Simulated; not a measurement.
# Molecular dynamics of C3H8N2O

Input file:

```yaml
crystal:
  periodic: [false, false, false]
  atoms:
    - { symbol: H, position_ang: [-0.9875, 0.6992, -1.2092] }
    - { symbol: O, position_ang: [-0.8828, 0.5494, 0.058] }
    - { symbol: C, position_ang: [0.175, -0.1272, 0.2706] }
    - { symbol: C, position_ang: [0.5255, -0.4516, 1.6719] }
    - { symbol: C, position_ang: [-0.1973, -0.0258, 2.6966] }
    - { symbol: "N", position_ang: [0.9387, -0.5272, -0.706] }
    - { symbol: H, position_ang: [0.4112, -0.1345, -1.8784] }
    - { symbol: "N", position_ang: [-0.5942, 0.5168, -2.4752] }
    - { symbol: H, position_ang: [1.4131, -1.0543, 1.8119] }
    - { symbol: H, position_ang: [0.0523, -0.2564, 3.7189] }
    - { symbol: H, position_ang: [-1.077, 0.5732, 2.5233] }
    - { symbol: H, position_ang: [1.7644, -1.0615, -0.4825] }
    - { symbol: H, position_ang: [-1.2069, -0.0556, -3.0329] }
    - { symbol: H, position_ang: [-0.3344, 1.3555, -2.9671] }
magnetization:
  spin_polarized: true
basis:
  gaussian: { orbitals: STO-3G }
hamiltonian:
  xc: pbe0
  dispersion: d4
md:
  timestep: 0.5
  n_steps: 150
  ensemble: nve
  temperature: 1000.0
  initial_velocities: maxwell_boltzmann
  seed: 280825
```

Launched with:

```bash
$ dft run input.yaml --threads 1 --pin off --max-ram 2048MiB --backend cpu --events-out ev --progress --plain --runs-dir out
```

It starts from a rough guess of a transition structure, not a stationary point.

Output, in part (step lines, the closing report, with atoms numbered from 0):

```
md step     0: t =     0.00 fs  T =  1000.0 K  F+E_penalty+E_count = -8151.40833062 eV  E_kin = 1.551120 eV  conserved = -8149.85721063 eV  (29 SCF iters)
[... lines left out ...]
Total energy: -8150.83526878 eV, -299.5376712930 hartree
Atom 0 at    -0.938804     0.817361    -1.761949 Å, force     0.699122    -0.142105    -1.260950 eV/Å
Atom 1 at    -1.090205     0.373576     0.122481 Å, force    -2.992408     1.556793    -0.296747 eV/Å
Atom 2 at     0.016012    -0.128346     0.329555 Å, force     1.050339    -0.516604    -0.756730 eV/Å
Atom 3 at     0.643674    -0.171443     1.716789 Å, force     1.105221    -0.464765    -3.766627 eV/Å
Atom 4 at    -0.041123    -0.085183     2.788603 Å, force    -1.726151     0.276106     1.733378 eV/Å
Atom 5 at     0.671152    -0.750566    -0.744876 Å, force     2.693805    -1.634036     1.420806 eV/Å
Atom 6 at     0.331109    -0.628322    -1.740960 Å, force     0.075655     1.401582     0.279233 eV/Å
Atom 7 at    -0.279900     0.674874    -2.633255 Å, force     0.528780     1.806595     1.701147 eV/Å
Atom 8 at     1.669803    -0.330419     1.877887 Å, force     2.311762    -0.313635    -0.577058 eV/Å
Atom 9 at     0.445141    -0.156451     3.707319 Å, force     0.843403    -0.079637     2.361792 eV/Å
Atom 10 at    -1.080090     0.036933     2.775178 Å, force    -2.281918     0.325004     0.100542 eV/Å
Atom 11 at     1.714096    -0.705753    -0.627576 Å, force    -0.437668    -0.403926    -0.381206 eV/Å
Atom 12 at    -0.855369     0.449367    -3.430406 Å, force    -1.930745    -0.894444    -1.455973 eV/Å
Atom 13 at     0.016962     1.663842    -2.936058 Å, force     0.060802    -0.916928     0.898392 eV/Å
Dipole moment:     0.184516     0.211110    -0.305116 e Å
```

The steps, from the saved trajectory:

| time (fs) | T (K) | potential energy less start (eV) | conserved less start (meV/atom) |
| --- | --- | --- | --- |
| 0 | 1000 | 0.000 | 0.00 |
| 2.5 | 764 | 0.374 | 0.63 |
| 5 | 687 | 0.493 | 0.55 |
| 7.5 | 722 | 0.442 | 0.80 |
| 10 | 938 | 0.100 | 0.30 |
| 12.5 | 685 | 0.500 | 0.81 |
| 15 | 931 | 0.111 | 0.29 |
| 17.5 | 708 | 0.461 | 0.60 |
| 20 | 728 | 0.425 | 0.27 |
| 22.5 | 545 | 0.718 | 0.84 |
| 25 | 775 | 0.355 | 0.39 |
| 27.5 | 783 | 0.347 | 0.66 |
| 30 | 858 | 0.225 | 0.36 |
| 32.5 | 746 | 0.404 | 0.73 |
| 35 | 862 | 0.217 | 0.24 |
| 37.5 | 693 | 0.488 | 0.79 |
| 40 | 677 | 0.508 | 0.44 |
| 42.5 | 463 | 0.847 | 0.96 |
| 45 | 867 | 0.208 | 0.14 |
| 47.5 | 880 | 0.191 | 0.31 |
| 50 | 700 | 0.474 | 0.64 |
| 52.5 | 628 | 0.585 | 0.59 |
| 55 | 738 | 0.411 | 0.40 |
| 57.5 | 647 | 0.555 | 0.50 |
| 60 | 563 | 0.688 | 0.76 |
| 62.5 | 692 | 0.483 | 0.37 |
| 65 | 812 | 0.295 | 0.31 |
| 67.5 | 668 | 0.523 | 0.63 |
| 70 | 593 | 0.640 | 0.56 |
| 72.5 | 526 | 0.745 | 0.77 |
| 75 | 635 | 0.573 | 0.45 |

The run went to its last step. The conserved energy stayed within 1.1 meV per atom of its start (net change 0.45 meV per atom), so the integration is sound. A run of 0.075 ps of so small a system gives no equilibrium averages. The orbitals were unrestricted but ended closed-shell. Limits of this set-up: minimal basis.

The planned step would form N6–H7, H1–N8 and break H1–O2, H7–N8. These pairs go: N6–H7 1.34 → 1.06 Å, H1–N8 1.34 → 1.10 Å, H1–O2 1.28 → 1.94 Å, H7–N8 1.34 → 1.69 Å. In the last frame they stand as after the step (other bonds may differ from the relaxed reactants and products). It ends as C3H5NO + H3N. Pairs count as bonded within 1.25 times the sum of covalent radii (0.12 Å more for H–H).

Last frame:

```xyz
14
Properties=species:S:1:pos:R:3
H -0.939 0.817 -1.762
O -1.090 0.374 0.122
C 0.016 -0.128 0.330
C 0.644 -0.171 1.717
C -0.041 -0.085 2.789
N 0.671 -0.751 -0.745
H 0.331 -0.628 -1.741
N -0.280 0.675 -2.633
H 1.670 -0.330 1.878
H 0.445 -0.157 3.707
H -1.080 0.037 2.775
H 1.714 -0.706 -0.628
H -0.855 0.449 -3.430
H 0.017 1.664 -2.936
```

The run took 18 min on 1 thread of Arm Neoverse N1, with other jobs on the host, peak memory 0.15 GiB.
